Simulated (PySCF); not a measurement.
# One shape, several levels: C6H6 (Benzvalene)

Aim: a comparison of 5 runs (HF/3-21G, HF/6-31G*, HF/def2-SVP, PBE0/def2-SVP, MP2/6-31G) of C6H6 (Benzvalene). Input form: a Python script.

Program for the calculation: PySCF 2.14.0.

## Step 1: The structure to begin with

C6H6 has 12 atoms, charge 0, and is taken as a singlet. As SMILES, `C1=CC2C3C1C23`. The coordinates come from a PBE0-D4/def2-TZVP relaxation. This is one conformer, not always the lowest.

Bond lengths: C1–C2 1.331 Å, C2–C3 1.501 Å, C3–C4 1.516 Å, C1–C5 1.501 Å, C4–C5 1.516 Å, C3–C6 1.516 Å, C4–C6 1.439 Å, C5–C6 1.516 Å, C1–H7 1.080 Å, C2–H8 1.080 Å, C3–H9 1.083 Å, C4–H10 1.080 Å, C5–H11 1.083 Å, C6–H12 1.080 Å. Some angles: C1–C2–C3 105.5°, C2–C1–C5 105.5°, C2–C3–C4 108.7°, C2–C3–C6 108.7°, C4–C3–C6 56.7°, C3–C4–C5 89.5°, C3–C4–C6 61.7°, C5–C4–C6 61.7°, C1–C5–C4 108.7°, C1–C5–C6 108.7°.

## Step 2: Energy and gradient at HF/3-21G (run 1)

run.py reads:

```python
# Benzvalene
import pyscf.grad
from pyscf import gto, scf

mol = gto.M(
    atom='''
C     -0.991709    -2.268578    -1.125313
C     -0.154958    -2.414031     1.242854
C      0.746952     0.195265     1.890501
C      1.677661     1.467505    -0.502592
C     -0.594432     0.428439    -1.906072
C     -0.804702     2.098352     0.413170
H     -1.795391    -3.737633    -2.292578
H     -0.106316    -4.031258     2.487333
H      1.545513     0.703677     3.704638
H      3.328790     2.551338    -1.019394
H     -1.088747     1.161577    -3.751447
H     -1.762661     3.845309     0.858937
''',
    charge=0,
    verbose=3,
    unit='bohr',
    max_memory=1860,
    basis='3-21g',
)

mf = scf.RHF(mol)
mf.conv_tol = 1e-10
mf.kernel()
if not mf.converged:
    mf = mf.newton().run(mf.mo_coeff, mf.mo_occ)

e_tot = mf.e_tot
print('Final energy', e_tot)
grad = mf.Gradients().kernel()
mf.analyze()
```

Run with:

```sh
$ OMP_NUM_THREADS=1 python run.py
```

Standard output:

```text
converged SCF energy = -229.263994952061
Final energy -229.2639949520611
--------------- RHF gradients ---------------
         x                y                z
0 C     0.0006454563     0.0145631744    -0.0082628890
1 C     0.0062328472     0.0135930320     0.0075608055
2 C    -0.0103599854     0.0001082911    -0.0281425805
3 C    -0.0326169379    -0.0147941644     0.0106183795
4 C     0.0095544968    -0.0033516844     0.0282297014
5 C     0.0219843091    -0.0286800575    -0.0095344877
6 H    -0.0038755107    -0.0074287906    -0.0054006453
7 H     0.0000846890    -0.0081162539     0.0057840894
8 H     0.0041421110     0.0048985041     0.0078391534
9 H     0.0089274823     0.0101122529    -0.0025330046
10 H    -0.0014912861     0.0058761005    -0.0081114652
11 H    -0.0032276716     0.0132195961     0.0019529432
----------------------------------------------
**** MO energy ****
MO #1   energy= -11.1912867937223  occ= 2
MO #2   energy= -11.1910625781965  occ= 2
MO #3   energy= -11.1875023649978  occ= 2
MO #4   energy= -11.1867608028553  occ= 2
MO #5   energy= -11.1599389598294  occ= 2
MO #6   energy= -11.1599064237106  occ= 2
MO #7   energy= -1.27361198163757  occ= 2
MO #8   energy= -1.03434232256461  occ= 2
MO #9   energy= -0.941382491429384 occ= 2
MO #10  energy= -0.785949263648006 occ= 2
MO #11  energy= -0.760965368998149 occ= 2
MO #12  energy= -0.737399732317049 occ= 2
MO #13  energy= -0.720301404954632 occ= 2
MO #14  energy= -0.632845833042071 occ= 2
MO #15  energy= -0.537316662950179 occ= 2
MO #16  energy= -0.520868580936564 occ= 2
MO #17  energy= -0.516806218788207 occ= 2
MO #18  energy= -0.504900994708391 occ= 2
MO #19  energy= -0.415024360165737 occ= 2
MO #20  energy= -0.389376636612955 occ= 2
MO #21  energy= -0.315407850477567 occ= 2
MO #22  energy= 0.177849617332256  occ= 0
MO #23  energy= 0.269901411633403  occ= 0
MO #24  energy= 0.298337862819663  occ= 0
MO #25  energy= 0.322206159311211  occ= 0
MO #26  energy= 0.343869777541271  occ= 0
MO #27  energy= 0.345658063159385  occ= 0
MO #28  energy= 0.348162268181102  occ= 0
MO #29  energy= 0.36126525398551   occ= 0
MO #30  energy= 0.399905024803896  occ= 0
MO #31  energy= 0.403321627538435  occ= 0
MO #32  energy= 0.426448085805077  occ= 0
MO #33  energy= 0.477884035222612  occ= 0
MO #34  energy= 0.498778032625097  occ= 0
MO #35  energy= 0.588661270710079  occ= 0
MO #36  energy= 0.606087459355623  occ= 0
MO #37  energy= 0.918847641790434  occ= 0
MO #38  energy= 0.93194082892041   occ= 0
MO #39  energy= 0.980397080114522  occ= 0
MO #40  energy= 0.995835542389906  occ= 0
MO #41  energy= 0.995939689091588  occ= 0
MO #42  energy= 0.99821440983605   occ= 0
MO #43  energy= 1.01655503200242   occ= 0
MO #44  energy= 1.03200851917234   occ= 0
MO #45  energy= 1.04615391350317   occ= 0
MO #46  energy= 1.1135927261902    occ= 0
MO #47  energy= 1.13173387188823   occ= 0
MO #48  energy= 1.18455015633029   occ= 0
MO #49  energy= 1.22399119205797   occ= 0
MO #50  energy= 1.26322589403588   occ= 0
MO #51  energy= 1.28485840919997   occ= 0
MO #52  energy= 1.28747193635559   occ= 0
MO #53  energy= 1.32296458223008   occ= 0
MO #54  energy= 1.33705369577709   occ= 0
MO #55  energy= 1.35896143470879   occ= 0
MO #56  energy= 1.43029978486838   occ= 0
MO #57  energy= 1.45469789926436   occ= 0
MO #58  energy= 1.59955428762497   occ= 0
MO #59  energy= 1.61921705107444   occ= 0
MO #60  energy= 1.68653475278143   occ= 0
MO #61  energy= 1.69174282054794   occ= 0
MO #62  energy= 2.09409758743444   occ= 0
MO #63  energy= 2.1206218863831    occ= 0
MO #64  energy= 2.32045012390493   occ= 0
MO #65  energy= 2.68881451744641   occ= 0
MO #66  energy= 2.97288220888349   occ= 0
 ** Mulliken atomic charges  **
charge of    0C =     -0.12092
charge of    1C =     -0.12092
charge of    2C =     -0.08732
charge of    3C =     -0.11415
charge of    4C =     -0.08732
charge of    5C =     -0.11415
charge of    6H =      0.10644
charge of    7H =      0.10644
charge of    8H =      0.10258
charge of    9H =      0.11336
charge of   10H =      0.10258
charge of   11H =      0.11336
Dipole moment(X, Y, Z, Debye):  0.24170,  0.98526, -0.02488
```

It took 2.4 s on 1 thread of Arm Neoverse V2, shared host; peak memory 0.14 GiB.

## Step 3: Energy and forces at HF/6-31G(d) (spherical functions) (run 2)

calc.py reads:

```python
# Benzvalene
import pyscf.grad
from pyscf import gto

mol = gto.M(
    atom='''
C   -0.524790  -1.200480  -0.595490
C   -0.082000  -1.277450   0.657690
C    0.395270   0.103330   1.000410
C    0.887780   0.776570  -0.265960
C   -0.314560   0.226720  -1.008650
C   -0.425830   1.110400   0.218640
H   -0.950080  -1.977870  -1.213180
H   -0.056260  -2.133250   1.316240
H    0.817850   0.372370   1.960410
H    1.761520   1.350110  -0.539440
H   -0.576140   0.614680  -1.985180
H   -0.932760   2.034850   0.454530
''',
    verbose=4,
    spin=0,
    max_memory=1860,
    basis='6-31g*',
)

mf = mol.RHF()
mf.conv_tol = 1e-10
mf.kernel()
if not mf.converged:
    mf = mf.newton().run(mf.mo_coeff, mf.mo_occ)

e_tot = mf.e_tot
print('E = %.10f Eh' % e_tot)
grad = mf.Gradients().kernel()
mf.analyze()
```

Run with:

```sh
$ OMP_NUM_THREADS=1 python calc.py
```

Standard output:

```text
PySCF version 2.14.0

[... 84 lines left out ...]
One-electron Energy =                 -737.185694398551959
[... 10 lines left out ...]
MO #6   energy= -11.2088543096575  occ= 2
[... 8 lines left out ...]
MO #15  energy= -0.531692368845613 occ= 2
[... 8 lines left out ...]
MO #24  energy= 0.290214475387742  occ= 0
[... 8 lines left out ...]
MO #33  energy= 0.429756408054921  occ= 0
[... 8 lines left out ...]
MO #42  energy= 0.858533304799995  occ= 0
[... 8 lines left out ...]
MO #51  energy= 1.05838665922779   occ= 0
[... 8 lines left out ...]
MO #60  energy= 1.35263373212526   occ= 0
[... 8 lines left out ...]
MO #69  energy= 1.94821028896773   occ= 0
[... 8 lines left out ...]
MO #78  energy= 2.3949737527226    occ= 0
[... 8 lines left out ...]
MO #87  energy= 2.89835633496585   occ= 0
[... 8 lines left out ...]
MO #96  energy= 3.343296284157     occ= 0
[... 72 lines left out ...]
pop of  5 C 1s            1.99998
pop of  5 C 2s            0.97707
pop of  5 C 3s            0.00321
pop of  5 C 2px           1.04896
pop of  5 C 2py           1.12456
pop of  5 C 2pz           0.93402
pop of  5 C 3px           0.00399
pop of  5 C 3py           0.00246
pop of  5 C 3pz           0.00536
pop of  5 C 3dxy          0.00279
pop of  5 C 3dyz          0.00255
pop of  5 C 3dz^2         0.00179
pop of  5 C 3dxz          0.00234
pop of  5 C 3dx2-y2       0.00293
pop of  6 H 1s            0.88635
pop of  6 H 2s            0.00904
pop of  7 H 1s            0.88635
pop of  7 H 2s            0.00904
pop of  8 H 1s            0.89489
pop of  8 H 2s            0.00883
pop of  9 H 1s            0.87982
pop of  9 H 2s            0.00940
pop of  10 H 1s           0.89489
pop of  10 H 2s           0.00883
pop of  11 H 1s           0.87982
pop of  11 H 2s           0.00940
 ** Mulliken atomic charges  **
charge of    0C =     -0.12487
charge of    1C =     -0.12486
charge of    2C =     -0.07481
charge of    3C =     -0.11200
charge of    4C =     -0.07481
charge of    5C =     -0.11199
charge of    6H =      0.10462
charge of    7H =      0.10462
charge of    8H =      0.09627
charge of    9H =      0.11078
charge of   10H =      0.09627
charge of   11H =      0.11078
Dipole moment(X, Y, Z, Debye):  0.20350,  0.82954, -0.02095
```

Wall time 11 s (1 thread of Arm Neoverse V2, shared host); peak memory 0.2 GiB.

## Step 4: Energy and forces at HF/def2-SVP (run 3)

start.xyz reads:

```xyz
12

C     -0.524790    -1.200480    -0.595490
C     -0.082000    -1.277450     0.657690
C      0.395270     0.103330     1.000410
C      0.887780     0.776570    -0.265960
C     -0.314560     0.226720    -1.008650
C     -0.425830     1.110400     0.218640
H     -0.950080    -1.977870    -1.213180
H     -0.056260    -2.133250     1.316240
H      0.817850     0.372370     1.960410
H      1.761520     1.350110    -0.539440
H     -0.576140     0.614680    -1.985180
H     -0.932760     2.034850     0.454530
```

job.py reads:

```python
from pyscf import gto, scf

mol = gto.M(
    atom='start.xyz',
    charge=0,
    basis='def2-svp',
    spin=0,
    verbose=4,
    max_memory=1860,
)

mf = scf.RHF(mol)
mf.conv_tol = 1e-10
mf.kernel()
if not mf.converged:
    mf = mf.newton().run(mf.mo_coeff, mf.mo_occ)

energy = mf.e_tot
print('E(%s) = %.9f' % ('HF', energy))
grad = mf.nuc_grad_method().kernel()
mf.analyze()
```

Run with:

```sh
$ OMP_NUM_THREADS=1 python job.py
```

Standard output:

```text
PySCF version 2.14.0

[... 93 lines left out ...]
MO #4   energy= -11.2406229378679  occ= 2
[... 10 lines left out ...]
MO #15  energy= -0.540005708258038 occ= 2
[... 10 lines left out ...]
MO #26  energy= 0.241516509504214  occ= 0
[... 10 lines left out ...]
MO #37  energy= 0.52265709088216   occ= 0
[... 10 lines left out ...]
MO #48  energy= 0.848107620571461  occ= 0
[... 10 lines left out ...]
MO #59  energy= 1.02192481563825   occ= 0
[... 10 lines left out ...]
MO #70  energy= 1.71337918173613   occ= 0
[... 10 lines left out ...]
MO #81  energy= 2.13691926472305   occ= 0
[... 10 lines left out ...]
MO #92  energy= 2.46996511064796   occ= 0
[... 10 lines left out ...]
MO #103 energy= 2.96214040182506   occ= 0
[... 10 lines left out ...]
MO #114 energy= 3.8651241777989    occ= 0
[... 90 lines left out ...]
pop of  6 H 2pz           0.00064
pop of  7 H 1s            0.89110
pop of  7 H 2s            0.00961
pop of  7 H 2px           0.00024
pop of  7 H 2py           0.00142
pop of  7 H 2pz           0.00072
pop of  8 H 1s            0.90072
pop of  8 H 2s            0.00957
pop of  8 H 2px           0.00040
pop of  8 H 2py           0.00025
pop of  8 H 2pz           0.00158
pop of  9 H 1s            0.88427
pop of  9 H 2s            0.00995
pop of  9 H 2px           0.00136
pop of  9 H 2py           0.00071
pop of  9 H 2pz           0.00022
pop of  10 H 1s           0.90072
pop of  10 H 2s           0.00957
pop of  10 H 2px          0.00024
pop of  10 H 2py          0.00036
pop of  10 H 2pz          0.00163
pop of  11 H 1s           0.88428
pop of  11 H 2s           0.00995
pop of  11 H 2px          0.00055
pop of  11 H 2py          0.00156
pop of  11 H 2pz          0.00019
 ** Mulliken atomic charges  **
charge of    0C =     -0.11751
charge of    1C =     -0.11751
charge of    2C =     -0.07012
charge of    3C =     -0.10025
charge of    4C =     -0.07012
charge of    5C =     -0.10024
charge of    6H =      0.09691
charge of    7H =      0.09691
charge of    8H =      0.08748
charge of    9H =      0.10348
charge of   10H =      0.08748
charge of   11H =      0.10348
Dipole moment(X, Y, Z, Debye):  0.21518,  0.87720, -0.02215
```

Run time: 11 s. Hardware: 1 thread of Arm Neoverse V2, shared host; peak memory 0.28 GiB.

Run 4 isn't shown in full; the table further down has it.

## Step 5: Energy and forces at MP2/6-31G (run 5)

run.py reads:

```python
# Benzvalene
from pyscf import gto, scf, mp

mol = gto.Mole()
mol.atom = [
    ('C', (-0.524790, -1.200480, -0.595490)),
    ('C', (-0.082000, -1.277450, 0.657690)),
    ('C', (0.395270, 0.103330, 1.000410)),
    ('C', (0.887780, 0.776570, -0.265960)),
    ('C', (-0.314560, 0.226720, -1.008650)),
    ('C', (-0.425830, 1.110400, 0.218640)),
    ('H', (-0.950080, -1.977870, -1.213180)),
    ('H', (-0.056260, -2.133250, 1.316240)),
    ('H', (0.817850, 0.372370, 1.960410)),
    ('H', (1.761520, 1.350110, -0.539440)),
    ('H', (-0.576140, 0.614680, -1.985180)),
    ('H', (-0.932760, 2.034850, 0.454530)),
]
mol.charge = 0
mol.verbose = 4
mol.basis = '6-31g'
mol.max_memory = 1860
mol.build()

calc0 = scf.RHF(mol)
calc0.conv_tol = 1e-10
calc0.kernel()
if not calc0.converged:
    calc0 = calc0.newton().run(calc0.mo_coeff, calc0.mo_occ)

pt = mp.MP2(calc0, frozen=6).run()
e_final = pt.e_tot
print(f'total energy: {e_final:.8f} hartree')
grad = pt.nuc_grad_method().kernel()
dip = calc0.dip_moment()
pop, q = calc0.mulliken_pop()
```

Run with:

```sh
$ OMP_NUM_THREADS=1 python run.py
```

Standard output:

```text
PySCF version 2.14.0

[... 66 lines left out ...]
converged SCF energy = -230.460630118031
[... 8 lines left out ...]
total energy: -230.98376592 hartree
[... 8 lines left out ...]
Dipole moment(X, Y, Z, Debye):  0.23563,  0.96050, -0.02426
[... 40 lines left out ...]
pop of  4 C 2px           0.65938
pop of  4 C 2py           0.67636
pop of  4 C 2pz           0.69790
pop of  4 C 3px           0.31370
pop of  4 C 3py           0.25644
pop of  4 C 3pz           0.39585
pop of  5 C 1s            1.99797
pop of  5 C 2s            0.65575
pop of  5 C 3s            0.66489
pop of  5 C 2px           0.68879
pop of  5 C 2py           0.74188
pop of  5 C 2pz           0.62430
pop of  5 C 3px           0.24063
pop of  5 C 3py           0.31066
pop of  5 C 3pz           0.19719
pop of  6 H 1s            0.53168
pop of  6 H 2s            0.26290
pop of  7 H 1s            0.53169
pop of  7 H 2s            0.26290
pop of  8 H 1s            0.53513
pop of  8 H 2s            0.27021
pop of  9 H 1s            0.52418
pop of  9 H 2s            0.27505
pop of  10 H 1s           0.53513
pop of  10 H 2s           0.27021
pop of  11 H 1s           0.52417
pop of  11 H 2s           0.27506
 ** Mulliken atomic charges  **
charge of    0C =     -0.10965
charge of    1C =     -0.10965
charge of    2C =     -0.36915
charge of    3C =     -0.12206
charge of    4C =     -0.36915
charge of    5C =     -0.12205
charge of    6H =      0.20542
charge of    7H =      0.20542
charge of    8H =      0.19466
charge of    9H =      0.20077
charge of   10H =      0.19466
charge of   11H =      0.20077
```

Run time: 9 s. Hardware: 1 thread of Arm Neoverse V2, shared host; peak memory 0.24 GiB.

## Step 6: All runs side by side

| run | level | integration grid | frozen core orbitals | energy (Eh) | dipole moment (D) of the reference | HOMO energy (eV) | LUMO energy (eV) | wall time |
| --- | --- | --- | --- | --- | --- | --- | --- | --- |
| 1 | HF/3-21G | – | – | -229.263995 | 1.01 | -8.58 | 4.84 | 2.4 s |
| 2 | HF/6-31G* (spherical functions) | – | – | -230.569480 | 0.85 | -8.43 | 4.86 | 11 s |
| 3 | HF/def2-SVP | – | – | -230.404551 | 0.90 | -8.65 | 4.46 | 11 s |
| 4 | PBE0/def2-SVP | 5 | – | -231.690431 | 0.92 | -6.23 | 0.45 | 52 s |
| 5 | MP2/6-31G | – | 6 | -230.983766 | 0.99 | -8.51 | 4.74 | 9 s |

## Step 7: Summary of results

| quantity | value |
| --- | --- |
| run 5: total energy | -230.98377 Eh |
| run 5: dipole moment (Hartree–Fock density) | 0.99 D |
| run 5: HOMO energy (Hartree–Fock orbitals) | -8.51 eV |
| run 5: LUMO energy (Hartree–Fock orbitals) | 4.74 eV |
| run 5: HOMO–LUMO gap (Hartree–Fock orbitals) | 13.25 eV |
| run 5: correlation energy (6 core orbitals frozen) | -523.1 mEh |
| run 5: largest force on an atom | 2.455 eV/Å |

What this shows: Over runs 1, 2, 3, 4 the dipole moment (its size) runs from 0.85 D (HF/6-31G*) to 1.01 D (HF/3-21G). Over runs 1, 2, 3, 4 the HOMO–LUMO gap runs from 6.68 eV (PBE0/def2-SVP) to 13.42 eV (HF/3-21G). The two ends differ in method and basis. All runs together took 86 s, the longest 52 s.
